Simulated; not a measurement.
## Cm, dhcp: geometry optimisation

Level of theory: DFT, PBE, plane waves (420 eV) with PAW, scalar-relativistic.

k-point mesh 10×10×3, Fermi-Dirac smearing 0.05 eV, starting moments 7.00 ×2, -7.00 ×2 μB. The volume is held at 103.0 % of the element's usual volume; shape and atoms relax.

Starting structure:

```cif
data_structure
_symmetry_space_group_name_H-M 'P 1'
_symmetry_Int_Tables_number 1
_cell_length_a 3.5223
_cell_length_b 3.5223
_cell_length_c 11.5038
_cell_angle_alpha 90.000
_cell_angle_beta 90.000
_cell_angle_gamma 120.000
_cell_volume 123.60
loop_
_atom_site_label
_atom_site_type_symbol
_atom_site_fract_x
_atom_site_fract_y
_atom_site_fract_z
_atom_site_occupancy
Cm1 Cm 0.00000 0.00000 0.00000 1
Cm2 Cm 0.00000 0.00000 0.50000 1
Cm3 Cm 0.33333 0.66667 0.25000 1
Cm4 Cm 0.66667 0.33333 0.75000 1
```

Question: What cell and pressure does it end with?

Answer: P6_3/mmc (spin ignored) with a = 3.559 Å, c = 11.270 Å (c/a = 3.167), at -0.6 GPa.

Question: How much energy does the relaxation gain?

Answer: 4.4 meV per atom.

Path of the relaxation (the plane waves are chosen anew near the end, which can shift the energy a little):

| step | E − E(final) (meV/atom) | V (Å³/atom) | P (GPa) | max force (eV/Å) |
| --- | --- | --- | --- | --- |
| 0 | 4.35 | 30.900 | -0.46 | 0.000 |
| 1 | 0.02 | 30.900 | -0.55 | 0.000 |
| 2 | 0.00 | 30.900 | -0.56 | 0.000 |
| 3 | 0.00 | 30.900 | -0.56 | 0.000 |

Question: Which magnetic state does it end in?

Answer: ferrimagnetic, largest moment 6.98 μB in the atomic sphere; moments 6.98 ×2, -6.94 ×2 μB.

The f occupation was not exhaustively searched.

The PBE relaxation behind this (4 atoms in its input) needed 15 s of wall time on 4 threads (processor not recorded). The program was a development build.
